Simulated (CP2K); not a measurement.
# CHClF2 (difluorochloromethane): HF/3-21G

Aim: the vertical ionisation energy of CHClF2 (difluorochloromethane) at HF/3-21G, from 2 runs. 

Program for the calculation: CP2K 2026.2.

8 further runs of the same task are left out: 6 that didn't finish, 2 set aside as unsound or not needed.

### Step 1. Starting point

CHClF2 has 5 atoms, charge 0, and is taken as a singlet. SMILES: `FC(F)Cl`. The coordinates come from a PBE0-D4/def2-TZVP relaxation.

Bond lengths: F1–C2 1.334 Å, C2–F3 1.334 Å, C2–Cl4 1.763 Å, C2–H5 1.090 Å. Angles: F1–C2–F3 108.3°, F1–C2–Cl4 109.7°, F3–C2–Cl4 109.7°, F1–C2–H5 110.0°, F3–C2–H5 110.0°, Cl4–C2–H5 109.0°.

### Step 2. A single-point energy at HF/3-21G

Contents of molecule.xyz:

```xyz
5

F      0.038900    -0.568100     1.222300
C      0.109400     0.023600     0.028300
F      0.844200    -0.745900    -0.776900
Cl    -1.511000     0.208900    -0.640800
H      0.568600     1.007800     0.125800
```

Contents of molecule.inp:

```
&global
  project_name molecule
  run_type ENERGY
  print_level MEDIUM
&end global

&force_eval
  method QUICKSTEP
  &dft
    basis_set_file_name ./3_21g.basis
    potential_file_name POTENTIAL
    charge 0
    multiplicity 1
    ! Quickstep
    &qs
      method GAPW
      eps_default 1.0E-10
    &end qs
    ! real-space grids
    &mgrid
      cutoff 280
      rel_cutoff 50
      ngrids 4
    &end mgrid
    ! isolated system
    &poisson
      periodic NONE
      poisson_solver MULTIPOLE
    &end poisson
    ! SCF settings
    &scf
      scf_guess ATOMIC
      eps_scf 1.0E-07
      max_scf 150
      added_mos 3
      &diagonalization
        algorithm STANDARD
      &end diagonalization
      &mixing
        method DIRECT_P_MIXING
        alpha 0.4
      &end mixing
    &end scf
    ! exchange and correlation
    &xc
      &xc_functional NONE
      &end xc_functional
      ! exact exchange
      &hf
        fraction 1
        &screening
          eps_schwarz 1.0E-10
          screen_on_initial_p F
        &end screening
        &interaction_potential
          potential_type COULOMB
        &end interaction_potential
        &memory
          max_memory 1050
        &end memory
      &end hf
    &end xc
    ! extra output
    &print
      &moments
        periodic F
        reference COM
        max_moment 1
      &end moments
      &mo ON
        energies T
        occupation_numbers T
        ndigits 6
        &each
          qs_scf 0
        &end each
        add_last NUMERIC
      &end mo
      &lowdin ON
      &end lowdin
      &hirshfeld OFF
      &end hirshfeld
      &mo_molden ON
        ndigits 8
      &end mo_molden
    &end print
  &end dft
  &subsys
    ! vacuum box
    &cell
      abc [angstrom] 9.4 8.8 9
      periodic NONE
    &end cell
    &topology
      coord_file_name molecule.xyz
      coord_file_format XYZ
      &center_coordinates
      &end center_coordinates
    &end topology
    &kind F
      basis_set 3-21G
      potential ALL
      lebedev_grid 194
      radial_grid 100
    &end kind
    &kind C
      basis_set 3-21G
      potential ALL
      lebedev_grid 194
      radial_grid 100
    &end kind
    &kind Cl
      basis_set 3-21G
      potential ALL
      lebedev_grid 194
      radial_grid 100
    &end kind
    &kind H
      basis_set 3-21G
      potential ALL
      lebedev_grid 194
      radial_grid 100
    &end kind
  &end subsys
&end force_eval
```

Run with:

```
$ OMP_NUM_THREADS=1 cp2k.psmp molecule.inp > molecule.out
```

The program printed (excerpt; [...] marks lines left out):

```text
CP2K| version string:                                       CP2K version 2026.2
[...]
 GLOBAL| Method name                                                        CP2K
[...]
 GLOBAL| Run type                                                         ENERGY
[...]
 DFT| Spin restricted Kohn-Sham (RKS) calculation                            RKS
 DFT| Multiplicity                                                             1
[...]
 DFT| Charge                                                                   0
[...]
 QS| Method:                                                                GAPW
[...]
 QS| Density cutoff [a.u.]:                                                140.0
[...]
 QS| Relative density cutoff [a.u.]:                                        25.0
[...]
                             - Atoms:                                          5
[...]
                             - Spherical basis functions:                     42
[...]
 Number of electrons:                                                         42
[...]
     1 P_Mix/Diag. 0.40E+00    0.8     0.69212546      -693.9957450441 -6.94E+02
[...]
    16 DIIS/Diag.  0.43E-07    0.2     0.00000003      -693.3117926342 -1.14E-13
  *** SCF run converged in    16 steps ***
[...]
  Overlap energy of the core charge distribution:               0.00000092530810
  Self energy of the core charge distribution:               -438.49242634422620
  Core Hamiltonian energy:                                   -278.65505194922002
  Hartree energy:                                             113.80191571342570
  Exchange-correlation energy:                                  0.00000000000000
  Hartree-Fock Exchange energy:                               -53.19922316956185
[...]
                     Mulliken Population Analysis
 #  Atom  Element  Kind  Atomic population                           Net charge
       1     F        1          9.371482                             -0.371482
       2     C        2          5.592637                              0.407363
       3     F        1          9.371859                             -0.371859
       4     Cl       3         16.929770                              0.070230
       5     H        4          0.734252                              0.265748
 # Total charge                             42.000000                  0.000000
[...]
  Dipole moment [Debye]
    X=  0.8438080E+00 Y=  0.1801048E+01 Z=  0.1808693E+00  Total=      1.9971230
 ENERGY| Total FORCE_EVAL ( QS ) energy [hartree]           -693.311792634239282
[...]
```

Run time: 4.5 s. Hardware: 1 thread of Arm Neoverse V1, shared host; peak memory 0.42 GiB.

### Step 3. The doublet cation at the same level

Contents of job.inp:

```
&GLOBAL
    PROJECT job
    RUN_TYPE ENERGY
    PRINT_LEVEL MEDIUM
&END GLOBAL

&FORCE_EVAL
    METHOD QS
    &DFT
        BASIS_SET_FILE_NAME ./3_21g.basis
        POTENTIAL_FILE_NAME POTENTIAL
        CHARGE 1
        MULTIPLICITY 2
        SPIN_POLARIZED T
        &QS
            METHOD GAPW
            EPS_DEFAULT 1.0E-10
        &END QS
        &MGRID
            CUTOFF 280
            REL_CUTOFF 50
            NGRIDS 4
        &END MGRID
        &POISSON
            PERIODIC NONE
            POISSON_SOLVER MULTIPOLE
        &END POISSON
        &SCF
            SCF_GUESS ATOMIC
            EPS_SCF 1.0E-07
            MAX_SCF 100
            ADDED_MOS 3
            &DIAGONALIZATION
                ALGORITHM STANDARD
            &END DIAGONALIZATION
            &MIXING
                METHOD DIRECT_P_MIXING
                ALPHA 0.4
            &END MIXING
        &END SCF
        &XC
            &XC_FUNCTIONAL NONE
            &END XC_FUNCTIONAL
            &HF
                FRACTION 1
                &SCREENING
                    EPS_SCHWARZ 1.0E-10
                    SCREEN_ON_INITIAL_P F
                &END SCREENING
                &INTERACTION_POTENTIAL
                    POTENTIAL_TYPE COULOMB
                &END INTERACTION_POTENTIAL
                &MEMORY
                    MAX_MEMORY 1050
                &END MEMORY
            &END HF
        &END XC
        &PRINT
            &MOMENTS
                PERIODIC F
                REFERENCE COM
                MAX_MOMENT 1
            &END MOMENTS
            &MO ON
                ENERGIES T
                OCCUPATION_NUMBERS T
                NDIGITS 6
                &EACH
                    QS_SCF 0
                &END EACH
                ADD_LAST NUMERIC
            &END MO
            &LOWDIN ON
            &END LOWDIN
            &HIRSHFELD OFF
            &END HIRSHFELD
        &END PRINT
    &END DFT
    &SUBSYS
        &CELL
            ABC [angstrom] 9.4 8.8 9
            PERIODIC NONE
        &END CELL
        &COORD
            F      5.072300     3.700950     5.499600
            C      5.142800     4.292650     4.305600
            F      5.877600     3.523150     3.500400
            Cl     3.522400     4.477950     3.636500
            H      5.602000     5.276850     4.403100
        &END COORD
        &KIND F
            BASIS_SET 3-21G
            POTENTIAL ALL
            LEBEDEV_GRID 194
            RADIAL_GRID 100
        &END KIND
        &KIND C
            BASIS_SET 3-21G
            POTENTIAL ALL
            LEBEDEV_GRID 194
            RADIAL_GRID 100
        &END KIND
        &KIND Cl
            BASIS_SET 3-21G
            POTENTIAL ALL
            LEBEDEV_GRID 194
            RADIAL_GRID 100
        &END KIND
        &KIND H
            BASIS_SET 3-21G
            POTENTIAL ALL
            LEBEDEV_GRID 194
            RADIAL_GRID 100
        &END KIND
    &END SUBSYS
&END FORCE_EVAL
```

Run with:

```
$ OMP_NUM_THREADS=1 cp2k.psmp -i job.inp -o job.out
```

The program printed (excerpt; [...] marks lines left out):

```text
CP2K| version string:                                       CP2K version 2026.2
[...]
 GLOBAL| Method name                                                        CP2K
[...]
 GLOBAL| Run type                                                         ENERGY
[...]
 DFT| Spin unrestricted (spin-polarized) Kohn-Sham calculation               UKS
 DFT| Multiplicity                                                             2
[...]
 DFT| Charge                                                                   1
[...]
 QS| Method:                                                                GAPW
[...]
 QS| Density cutoff [a.u.]:                                                140.0
[...]
 QS| Relative density cutoff [a.u.]:                                        25.0
[...]
                             - Atoms:                                          5
[...]
                             - Spherical basis functions:                     42
[...]
 Number of electrons:                                                         21
[...]
     1 P_Mix/Diag. 0.40E+00    0.9     0.29775977      -683.5825170600 -6.84E+02
[...]
    52 DIIS/Diag.  0.12E-06    0.3     0.00000010      -692.8732539121 -3.41E-13
  *** SCF run converged in    52 steps ***
[...]
  Overlap energy of the core charge distribution:               0.00000092530810
  Self energy of the core charge distribution:               -438.49242634422620
  Core Hamiltonian energy:                                   -279.10237967540485
  Hartree energy:                                             114.35292978496668
  Exchange-correlation energy:                                  0.00000000000000
  Hartree-Fock Exchange energy:                               -52.84252900661190
[...]
  Ideal and single determinant S**2 :                    0.750000       0.753421
[...]
  Dipole moment [Debye]
    X= -0.2360502E+01 Y=  0.3392712E+01 Z= -0.1250824E+01  Total=      4.3182201
 ENERGY| Total FORCE_EVAL ( QS ) energy [hartree]           -692.873253912071618
[...]
```

Run time: 17 s. Hardware: 1 thread of Arm Neoverse V1, shared host; peak memory 0.44 GiB.

### Step 4. What came out

At HF/3-21G:

| quantity | value |
| --- | --- |
| singlet CHClF2: total energy | -693.31179 Eh |
| singlet CHClF2: dipole moment | 2.00 D |
| singlet CHClF2: HOMO energy | -13.32 eV |
| singlet CHClF2: LUMO energy | 4.90 eV |
| singlet CHClF2: HOMO–LUMO gap | 18.22 eV |
| doublet cation: total energy | -692.87325 Eh |
| doublet cation: HOMO energy (highest over α and β) | -22.20 eV |
| doublet cation: LUMO energy (lowest over α and β) | -10.61 eV |
| doublet cation: ⟨S²⟩ | 0.753 |
| vertical ionisation energy (to the doublet cation) | 11.933 eV |

What this shows: The vertical ionisation energy comes to 11.93 eV (1151 kJ/mol). −ε(HOMO) before ionisation, 13.32 eV, is 1.38 eV above this ionisation energy.
